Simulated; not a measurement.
Cubic perovskite KNbO₃ (cubic high-temperature phase), treated with RPBE (plane waves, PAW).

Input:

Input:
```yaml
crystal:
  lattice:
    - [4.0584435529, 0.0, 0.0]
    - [0.0, 4.0584435529, 0.0]
    - [0.0, 0.0, 4.0584435529]
  atoms:
    - { symbol: K, position: [0.0, 0.0, 0.0] }
    - { symbol: Nb, position: [0.5, 0.5, 0.5] }
    - { symbol: O, position: [0.5, 0.0, 0.5] }
    - { symbol: O, position: [0.0, 0.5, 0.5] }
    - { symbol: O, position: [0.5, 0.5, 0.0] }
basis:
  ecutwfc: 520
  ecutrho_ratio: 4
  xc_grid: 2
kpoints:
  mp_grid: { grid: [8, 8, 8] }
  band_path:
    path:
      - [0.0, 0.0, 0.0]
      - [0.0, 0.071429, 0.0]
      - [0.0, 0.142857, 0.0]
      - [0.0, 0.214286, 0.0]
      - [0.0, 0.285714, 0.0]
      - [0.0, 0.357143, 0.0]
      - [0.0, 0.428571, 0.0]
      - [0.0, 0.5, 0.0]
      - [0.071429, 0.5, 0.0]
      - [0.142857, 0.5, 0.0]
      - [0.214286, 0.5, 0.0]
      - [0.285714, 0.5, 0.0]
      - [0.357143, 0.5, 0.0]
      - [0.428571, 0.5, 0.0]
      - [0.5, 0.5, 0.0]
      - [0.454545, 0.454545, 0.0]
      - [0.409091, 0.409091, 0.0]
      - [0.363636, 0.363636, 0.0]
      - [0.318182, 0.318182, 0.0]
      - [0.272727, 0.272727, 0.0]
      - [0.227273, 0.227273, 0.0]
      - [0.181818, 0.181818, 0.0]
      - [0.136364, 0.136364, 0.0]
      - [0.090909, 0.090909, 0.0]
      - [0.045455, 0.045455, 0.0]
      - [0.038462, 0.038462, 0.038462]
      - [0.076923, 0.076923, 0.076923]
      - [0.115385, 0.115385, 0.115385]
      - [0.153846, 0.153846, 0.153846]
      - [0.192308, 0.192308, 0.192308]
      - [0.230769, 0.230769, 0.230769]
      - [0.269231, 0.269231, 0.269231]
      - [0.307692, 0.307692, 0.307692]
      - [0.346154, 0.346154, 0.346154]
      - [0.384615, 0.384615, 0.384615]
      - [0.423077, 0.423077, 0.423077]
      - [0.461538, 0.461538, 0.461538]
      - [0.5, 0.5, 0.5]
      - [0.454545, 0.5, 0.454545]
      - [0.409091, 0.5, 0.409091]
      - [0.363636, 0.5, 0.363636]
      - [0.318182, 0.5, 0.318182]
      - [0.272727, 0.5, 0.272727]
      - [0.227273, 0.5, 0.227273]
      - [0.181818, 0.5, 0.181818]
      - [0.136364, 0.5, 0.136364]
      - [0.090909, 0.5, 0.090909]
      - [0.045455, 0.5, 0.045455]
      - [0.5, 0.5, 0.428571]
      - [0.5, 0.5, 0.357143]
      - [0.5, 0.5, 0.285714]
      - [0.5, 0.5, 0.214286]
      - [0.5, 0.5, 0.142857]
      - [0.5, 0.5, 0.071429]
    npoints: 1
hamiltonian:
  xc: rpbe
  dispersion: none
  pseudopotentials: { kind: paw }
scf:
  occupations: { method: fermi_dirac, width: 0.01 }
  convergence: { dr2_threshold: 0.0000000005 }
output:
  forces: true
  stress: true
  eigenvalues: true
  write_bands: true
```

From the output:

```
Crystal: 5 atoms, lattice volume = 66.846 Å³
Basis set: ecut = 520 eV, 1791 PW (Γ), exchange–correlation on 64×64×64 points (8 copies of the dense FFT grid, shifted against one another)
Bands: 25, of which v1, the nominal top of the filled ones, is band 20 counted from 1 (19 counted from 0)
Symmetry: 48 space group operations
Space group: Pm-3m (ITA 221), of the structure as read, at distance tolerance 4.1e-5 Å
k-points: 35 of 512
Functional: x = rpbe, c = pbe(β = 0.06672455060314922)
SCF iter   1: F=—  HF=-7813.752999 eV  |F-HF|=—  |Δ(HF+E_count)|=         —  Δρ=3.99e-3  dr2=7.73e-3
SCF iter   2: F=—  HF=-7813.753090 eV  |F-HF|=—  |Δ(HF+E_count)|=   9.15e-5  Δρ=2.18e-3  dr2=1.80e-3
  ...
SCF iter   7: F=—  HF=-7813.753414 eV  |F-HF|=—  |Δ(HF+E_count)|=   2.09e-7  Δρ=4.39e-6  dr2=1.15e-8
SCF iter   8: F=-7813.753414 eV  HF=-7813.753414 eV  |F-HF|=2.02e-10  |Δ(HF+E_count)|=   7.97e-9  Δρ=4.45e-7  dr2=1.04e-10
SCF 1 converged in 8 iterations: F = -7813.753414 eV  dr2 = 1.04e-10
SCF converged after 8 iterations
Free energy (F): -7813.753414 eV
Internal energy: -7813.753414 eV  (E = F + TS)
E sigma→0 (E₀):  -7813.753414 eV
Fermi energy:    8.754454 eV
--- Forces (eV/Å), atoms counted from 1 ---
  atom   1  K     -0.00000000     0.00000000     0.00000000
  atom   2  Nb     0.00000000    -0.00000000    -0.00000000
  atom   3  O      0.00000000    -0.00000000     0.00000000
  atom   4  O      0.00000000    -0.00000000    -0.00000000
  atom   5  O      0.00000000     0.00000000    -0.00000000
--- Stress (GPa, compression-positive) ---
       -0.000065       0.000000       0.000000
       -0.000000      -0.000065       0.000000
        0.000000       0.000000      -0.000065
  P = ⅓ Tr σ = -0.0001 GPa (-0.001 kbar)
```

The PAW data were made under PBE.

Note: held by symmetry at 0 K, a high-temperature phase can be a saddle point.
